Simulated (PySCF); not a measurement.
# Highest orbital energy against ionisation energy along group 16

Calculated with PySCF 2.14, no spin-orbit coupling. Each cell gives −ε(HOMO) / ΔSCF in eV; NIST values include spin-orbit coupling, (s) semi-empirical, (t) theoretical.

```json
{"species": "O (aug-cc-pVQZ with one added diffuse shell each of s, p, d, f, g type, non-relativistic)", "UHF": "14.196 / 12.024", "LDA": "7.450 / 14.003", "PBE": "7.602 / 14.064", "PBE0": "9.486 / 13.849", "r2SCAN": "7.923 / 13.716", "NIST (lowest levels)": "13.618"}
{"species": "S (aug-cc-pV(Q+d)Z with one added diffuse shell each of s, p, d, f, g type, non-relativistic)", "UHF": "10.329 / 9.239", "LDA": "6.169 / 10.566", "PBE": "6.161 / 10.431", "PBE0": "7.423 / 10.406", "r2SCAN": "6.421 / 10.378", "NIST (lowest levels)": "10.360"}
{"species": "Se (aug-cc-pVQZ-PP with one added diffuse shell each of s, p, d, f, g type with ECP10MDF, ECP)", "UHF": "9.453 / 8.541", "LDA": "5.783 / 9.846", "PBE": "5.692 / 9.605", "PBE0": "6.845 / 9.598", "r2SCAN": "5.976 / 9.655", "NIST (lowest levels)": "9.752"}
{"species": "Te (aug-cc-pVQZ-PP with one added diffuse shell each of s, p, d, f, g type with ECP28MDF, ECP)", "UHF": "8.495 / 7.733", "LDA": "5.399 / 9.001", "PBE": "5.271 / 8.732", "PBE0": "6.287 / 8.730", "r2SCAN": "5.505 / 8.748", "NIST (lowest levels)": "9.010"}
{"species": "Po (aug-cc-pVQZ-PP with one added diffuse shell each of s, p, d, f, g type with ECP60MDF, ECP)", "UHF": "7.966 / 7.265", "LDA": "5.161 / 8.611", "PBE": "4.992 / 8.308", "PBE0": "5.941 / 8.287", "r2SCAN": "5.190 / 8.257", "NIST (lowest levels)": "8.418"}
```

Q: How far is −ε(HOMO) from ΔSCF on average for each method, and why?

A: UHF 1.13 eV; LDA -4.41 eV; PBE -4.28 eV; PBE0 -2.98 eV; r2SCAN -3.95 eV. Hartree-Fock orbital energies lack relaxation and so exceed the ΔSCF value; semilocal functionals have convex E(N) from self-interaction, so their HOMO lies far too high; exact exchange moves hybrids part of the way back.
